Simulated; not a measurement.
`Clc1cccs1` and `Fc1cccs1` differ in one element.

PBE0-D4/def2-TZVP geometries, multiplicity 1.

| property | `Clc1cccs1` |
| --- | --- |
| HOMO–LUMO gap (B3LYP/def2-TZVPP) / eV | 5.66 |
| size of the dipole moment (PBE/def2-TZVPP) / D | 1.40 |
| HOMO–LUMO gap (PBE0/def2-TZVPP) / eV | 6.07 |
| ideal-gas entropy at 298 K and 1 bar (rigid rotor, harmonic PBE0-D4/def2-TZVP) / J/(mol·K) | 314 |
| HOMO energy (ωB97M-V/def2-TZVPP) / eV | -8.84 |
| HOMO energy (PBE/def2-TZVPP) / eV | -5.71 |

Q: What does the change do to each property? (Best estimate.)

A: Computed: 
```json
{"property": "HOMO–LUMO gap (B3LYP/def2-TZVPP) / eV", "`Fc1cccs1`": "5.96", "shift": "0.30"}
{"property": "size of the dipole moment (PBE/def2-TZVPP) / D", "`Fc1cccs1`": "1.30", "shift": "-0.10"}
{"property": "HOMO–LUMO gap (PBE0/def2-TZVPP) / eV", "`Fc1cccs1`": "6.39", "shift": "0.32"}
{"property": "ideal-gas entropy at 298 K and 1 bar (rigid rotor, harmonic PBE0-D4/def2-TZVP) / J/(mol·K)", "`Fc1cccs1`": "303", "shift": "-11"}
{"property": "HOMO energy (ωB97M-V/def2-TZVPP) / eV", "`Fc1cccs1`": "-8.93", "shift": "-0.09"}
{"property": "HOMO energy (PBE/def2-TZVPP) / eV", "`Fc1cccs1`": "-5.70", "shift": "0.01"}
```

Dipoles are sizes alone; their direction can turn.

B3LYP here is the variant with VWN-RPA as its local correlation; programs differ in this.

Positive LUMOs are unbound, so they and the gaps depend on the basis.

Wall-clock times of runs on species here (9 atoms): PBE0-D4/def2-TZVPP single point (2 runs), 2.8 to 4.7 s each on 2 to 4 threads; PBE0-D4/def2-TZVP vibrational analysis (2 runs), 99 s to 2.4 min each on 2 to 4 threads, plus one NVIDIA H100 GPU for one of the runs. The processor was Arm Neoverse V1 (where recorded). Some hosts and some GPUs were shared with other jobs. The program was a development build.
